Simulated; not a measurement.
System: 1,1,1,2,2,2-hexafluoroethane, C2F6, net charge 0, singlet state. SMILES: FC(C(F)(F)F)(F)F
Geometry from a B3LYP-D3(BJ)/def2-TZVP optimisation:
```xyz
8

F     -1.4128     0.5032    -0.9145
C     -0.7531    -0.1907     0.0136
F     -1.2685     0.0845     1.2122
F     -0.8949    -1.4935    -0.2333
C      0.7531     0.1907    -0.0136
F      0.8949     1.4935     0.2333
F      1.2685    -0.0845    -1.2122
F      1.4128    -0.5032     0.9145
```


Property: enthalpy of formation at 298 K (from the atomisation energy, B3LYP-D3(BJ)/def2-TZVP harmonic zero-point and thermal terms from the program, and the atoms' enthalpies of formation in the G2/97 table; no spin-orbit terms, and no core term in the frozen-core levels), in kcal/mol. Correlated levels leave the core frozen unless marked. UHF or UKS for open shells. Spin-orbit coupling is left out. No relativistic terms. The coupled-cluster limit lacks core correlation, which all-electron functionals hold. Basis-set limits of correlation are two-point, X^-3; Hartree-Fock from the larger set.

```tsv
level	program	enthalpy of formation at 298 K (kcal/mol)
HF/cc-pVQZ	unnamed code	-51.0
B97M-V/def2-TZVPD	unnamed code	-321.5
B2GP-PLYP-D3(BJ)/def2-TZVPD	unnamed code + dftd3	-311.6
```

### Question
Predict the CCSD(T)/CBS(cc-pVTZ,cc-pVQZ) result.

### Answer
-323.0 kcal/mol
